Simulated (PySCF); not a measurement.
Isomers of C4H5N. The calculation used PBE0-D3(BJ)/def2-SVP geometry optimisation, gas phase (PySCF 2.14.0). One conformer each; no zero-point energy, no entropy. No frequencies were run at this level. Point groups hold within 0.08 Å.

Question: Rank from lowest to highest electronic energy at this level (kcal/mol).
A. `[C-]#[N+]C1CC1` (cyclopropylisocyanide)
B. `N#CC1CC1`

Answer: B (0.0), A (21.7).

```tsv
SMILES	E (Eh)	E rel (kcal/mol)	dipole (D)	point group	A, B, C (MHz)
N#CC1CC1	-209.73903	0.0	4.15	Cs	16026, 3442, 3264
[C-]#[N+]C1CC1	-209.70443	21.7	4.00	Cs	16075, 3721, 3504
```

How do the relative energies change in single points at B3LYP/pcSseg-2 (no added dispersion term) on the same geometries?

```json
{"SMILES": "N#CC1CC1", "PBE0-D3(BJ)/def2-SVP (kcal/mol)": "0.0", "B3LYP/pcSseg-2 (kcal/mol)": "0.0", "shift": "0.0"}
{"SMILES": "[C-]#[N+]C1CC1", "PBE0-D3(BJ)/def2-SVP (kcal/mol)": "21.7", "B3LYP/pcSseg-2 (kcal/mol)": "22.8", "shift": "+1.1"}
```

Each column counts from its own lowest isomer. The order is unchanged; the largest shift is 1.1 kcal/mol.

Wall-clock times with 10 atoms in the input: PBE0-D3(BJ)/def2-SVP geometry optimisation (2 runs), 15 to 20 s each; B3LYP/pcSseg-2 NMR shielding (2 runs), 16 to 38 s each. They ran on one thread of AMD EPYC 9R45 or Arm Neoverse V2 (where recorded). The times give a sense of scale, and aren't a controlled comparison. Some hosts were shared with other jobs.
